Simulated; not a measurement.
In plane-wave PAW r²SCAN+D4, CoBr₂ in the CdI2 type structure (P-3m1) relaxes to a = 3.729 Å, c = 6.165 Å. Co has 6 nearest neighbours from 2.58 Å (octahedral); Br has 3 nearest neighbours from 2.58 Å (trigonal pyramidal). Against the elements it lies at -0.63 eV/atom, with no fitted shifts.

It is gapped at this level: 1.49 eV (indirect). The valence maximum lies at M and the conduction minimum at K (2 equivalent valleys). The electron mass is 4.2, 4.2, 21 mₑ (principal values). The magnetic state found is ferromagnetic. The net moment is 1.00 μB per atom.

An equation-of-state fit gives a bulk modulus of 18.0 GPa. Bader charges are Co +1.08, Br -0.54 e.

Measured, for comparison: ΔH_f (eV/atom) -0.76 [room temperature; 298 K; as given in CRC Handbook of Chemistry and Physics, Standard Thermodynamic Properties of Chemical Substances] against -0.63. The calculation is for a static lattice.

The first step of the workflow began from a Materials Project structure, measured or hypothetical; the Crystallography Open Database files this formula in space group No. 164, but the cells were not matched. Its standing as an ambient phase is unchecked. The cell was relaxed with r²SCAN+D4 under the symmetry of its start; whether a distortion lowers the energy is not shown. Magnetic state: ferromagnetic, chosen from 3 collinear starts compared on coarse meshes (ties went to the first, and starts can fall back to one state), not a proven ground state. Other orbital occupations within this spin state were not tried. No Hubbard U is applied. The references are the lowest solids computed at this level, not always the standard phases. Spin–orbit coupling is left out wherever it is not named.

Potentials: the later of the program's two PAW sets.
